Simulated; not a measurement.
Calculated with an electronic-structure code (gas phase, PBE0-D4/def2-TZVP geometries, no zero-point term in ΔE). CCSD(T)/CBS adds triple-zeta CCSD(T) − MP2 to the extrapolated MP2 energy (def2 sets, frozen cores). Functionals use def2-TZVPP. One conformer a species, not always the lowest.

Reaction (isomerisation): `CSC1C=N1` → `CC1(S)C=N1`

| level | ΔE (kJ/mol) |
| --- | --- |
| r2SCAN-D4 | -13.4 |
| r2SCAN | -13.1 |

**Question.** What does CCSD(T)/CBS give? (An estimate is asked.)

**Answer.** The program gave: -14.3 kJ/mol. The listed levels differ from it by 0.9, 1.2 kJ/mol.

Largest T1 diagnostic among the species: 0.012.

In def2-TZVPP, CCSD(T) changes the Hartree–Fock value by −4.3 kJ/mol (the triples alone add −0.2 kJ/mol) and MP2 changes it by −4.7 kJ/mol.

CCSD(T)/CBS has its own doubt, a few kJ/mol and more with outer-core shells, so smaller differences from it don't rank the levels.

Wall time of a run on species here: PBE0-D4/def2-TZVP vibrational analysis, 84 s. It ran on 4 threads of Intel Xeon Platinum 8488C. Shared host; development build.
